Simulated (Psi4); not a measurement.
C2H5O, charge +1, singlet, geometry from GFN2-xTB. Base run: HF/6-31G** in Psi4.

Geometry (Å):
```xyz
8

O      1.1432     0.4350     0.0876
C     -0.1004     0.4400    -0.0206
H     -0.5331     1.4444    -0.0854
C     -0.9729    -0.7002    -0.0657
H     -0.4640    -1.6611     0.0046
H     -1.7314    -0.6121     0.7233
H     -1.5836    -0.6581    -0.9771
H      1.6069    -0.4318     0.1514
```
Charge +1, spin multiplicity 1.
All else is at Psi4's defaults (density fitting, Cartesian functions).
Base energy -153.23701 Eh.

Variants of this job, named by their change:

```tsv
change	ΔE vs base (eV)	<S^2>	SCF cycles
base	0.00	0.000	8
charge = 2; multiplicity = 4	25.44	3.775	16
charge = 3; multiplicity = 1	50.43	0.000	15
charge = 1; multiplicity = 3; reference = restricted open-shell	…	-	23
charge = 1; multiplicity = 5	…	…	16
charge = 1; multiplicity = 3	5.99	2.019	17
charge = 0; multiplicity = 2	-5.47	0.763	10
reference = unrestricted	0.00	0.000	8
charge = 1; multiplicity = 5; reference = restricted open-shell	…	-	13
charge = 2; multiplicity = 2	20.31	0.769	28
```

Question: Some entries are withheld; supply them.

Answer: 
- charge = 1; multiplicity = 3; reference = restricted open-shell, ΔE vs base (eV): 6.27
- charge = 1; multiplicity = 5, ΔE vs base (eV): 16.98
- charge = 1; multiplicity = 5, <S^2>: 6.023
- charge = 1; multiplicity = 5; reference = restricted open-shell, ΔE vs base (eV): 17.34

Open shells are given as the SCF converged; they aren't shown to be the lowest states, and a large step between rows can be another state.

All states are at the same geometry, so the differences are vertical. Another spin state of an ion may lie lower. Anions depend strongly on diffuse functions, and one that lies above the neutral species isn't bound at this level. A row whose <S^2> is well above S(S+1) is a mixture of spin states.
